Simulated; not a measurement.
Input for the program: R-PBE/def2-TZVPPD on NH3 (SMILES N) with ghost functions, monomers drawn apart or pushed together. Files ending in .json are basis or fitting sets from the Basis Set Exchange.

Input:
```yaml
crystal:
  periodic: [false, false, false]
  atoms:
    - {symbol: N, position_ang: [0.27941773, 0.08280984, 0.00810242]}
    - {symbol: H, position_ang: [0.43855938, 0.86483503, -0.61656779]}
    - {symbol: H, position_ang: [0.13857952, -0.73979550, -0.56683603]}
    - {symbol: H, position_ang: [-0.58876023, 0.26029502, 0.50291554]}
basis:
  gaussian:
    orbitals: def2-TZVPPD.json
    ghost_atoms:
      - {symbol: C, position_ang: [0.37277486, 0.18604860, 4.32230506]}
      - {symbol: Cl, position_ang: [-1.39517115, 0.51109613, 4.18650506]}
      - {symbol: H, position_ang: [0.76185615, 0.08724547, 3.31262582]}
      - {symbol: H, position_ang: [0.82563377, 1.02394857, 4.84355360]}
      - {symbol: H, position_ang: [0.49941534, -0.73116478, 4.88936468]}
hamiltonian:
  xc: {name: PBE}
scf: {lower_state_search: off}
```

The log:

```
WARN dft: RAYON_NUM_THREADS=2 ignored (pool sized by the plan → 2); use --threads N
Functional definition: PBE
these checks for a lower state are left out or cut short: stability, starts, cluster_reference, orbital_swaps, neighbouring_geometries, increment
integrals: 0.11 GiB planned
991 factors; their error is unknown
mean field: 0.85 GiB planned
mean field evaluation 1: about -1529.6114 eV, gradient 6.6e1 eV
mean field evaluation 2: about -1501.4165 eV, gradient 1.2e2 eV
mean field evaluation 4: about -1537.7877 eV, gradient 1.9e0 eV
mean field evaluation 8: about -1537.7892 eV, gradient 2.9e-2 eV
mean field -1537.78924253 eV, -56.5127123120 hartree, gradient 1.1e-6 eV, S^2 0.000000; 0 other end points of the search recorded, 0 dependent functions left out
reference -1537.78927656 eV, -56.5127135627 hartree; 5, 5 occupied and 222, 222 virtual orbitals, 991 factors
Total energy: -1537.78927656 eV, -56.5127135627 hartree
Checks for a lower state left out: stability, starts, cluster_reference, orbital_swaps, neighbouring_geometries, increment
```

Self-consistency was reached.

Cost: about 1.9 core-seconds (a rough figure).
